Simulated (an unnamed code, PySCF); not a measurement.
Process, species as SMILES: CCF [fluoroethane] -> [CH2]C + F atom (the C-F bond at the site shown breaks; other sites are not compared here)
Geometries: B3LYP-D3(BJ)/def2-TZVP minima from the unnamed code.

Quantity: bond dissociation energy (enthalpy at 298 K, with B3LYP-D3(BJ) rigid-rotor harmonic-oscillator terms from PySCF), in kcal/mol. Valence correlation only, unless marked. Open shells are spin-unrestricted. No spin-orbit coupling. Non-relativistic. CBS(X,Y): correlation extrapolated as X^-3; Hartree-Fock from the larger set. [CCSD(T)-MP2]/basis is that difference in the basis named.

From measured enthalpies of formation at 298 K: 113.0 kcal/mol (CCF -65.1, ATcT 1.112; [CH2]C 28.9, G2/97 table; F atom 19.0, ATcT 1.112). It holds spin-orbit effects, which the calculations lack, and core correlation, which the frozen-core levels lack. This is an older compilation, not checked against later work.

```csv
level,program,bond dissociation energy (kcal/mol),error against measurement
PBE/def2-TZVPD,unnamed code,116.0,3.0
PBE0/STO-3G,unnamed code,108.1,-4.9
PBE0-D3(BJ)/def2-TZVP,unnamed code + dftd3,109.8,-3.2
PBE0-D4/def2-TZVP,unnamed code + dftd4,109.8,-3.2
r2SCAN0/def2-TZVPD,unnamed code,103.5,-9.5
CCSD/cc-pVTZ,unnamed code,106.5,-6.5
"RI-MP2/CBS(aug-cc-pVTZ,aug-cc-pVQZ)+[CCSD(T)-MP2]/aug-cc-pVTZ",unnamed code,114.1,1.1
```
